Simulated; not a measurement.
**A barrier at the coupled-cluster level**

Start structure (CH2Cl2F (charge -1), singlet), relaxed at PBE0-D4/def2-TZVPD:

```
6
angstrom
Cl -1.0962 -1.5781 0.5525
C -0.2897 -0.2251 -0.2977
F 0.1853 -0.6822 -1.4935
Cl 1.7390 1.7877 1.3979
H 0.5197 0.1754 0.3306
H -1.0581 0.5223 -0.4896
```

The step: [CH₂ClF ([F][CH2][Cl]) + Cl]⁻ → [CH₂ClF ([F][CH2][Cl]) + Cl]⁻; bonds formed: C2–Cl4; bonds broken: Cl1–C2. Program: an electronic-structure code. Basis: def2-TZVPPD and def2-QZVPPD. Cores are frozen in the correlated methods. Extrapolation: Hartree–Fock as exp(−7.88 √X), correlation as X^−2.97. Energies below are by CCSD(T) at an estimated basis limit (MP2 extrapolated from triple and quadruple zeta, plus CCSD(T) − MP2 in triple zeta).

What are the electronic barrier and the energy of the step, from the start structure to the end structure? (An estimate is asked for; the value comes from the calculation.)

Computed: Barrier 0.727 eV; step energy -0.001 eV (both ends alike: a degenerate step); reverse barrier, their difference, 0.728 eV. Barrier and step energy count from the start structure, the reverse barrier from the end structure.

The saddle point: One imaginary mode of 404i cm⁻¹.
| pair | start (Å) | saddle (Å) | end (Å) |
| --- | --- | --- | --- |
| C2–Cl4 | 3.32 | 2.34 | 1.79 |
| Cl1–C2 | 1.79 | 2.34 | 3.23 |

Zero-point energy (harmonic, PBE0-D4): ZPE is 0.851 eV at the start and 0.828 eV at the saddle, so the barrier goes from 0.727 to 0.704 eV.

The T1 diagnostic stays at or below 0.016. The end structure is not quite a true minimum (one mode of 74i cm⁻¹).

Labels in which every atom is bracketed show which atoms are joined, not bond orders.

For scale, one of the runs: CCSD(T)/def2-TZVPPD, 213 basis functions, launched by `dft run in.yaml --threads 4 --pin off --events-out ev --progress --plain --max-ram 9574MiB`. The run took 56 s on 4 CPU threads of an Arm Neoverse V2 (shared host), with 3 GiB of host memory at its peak.
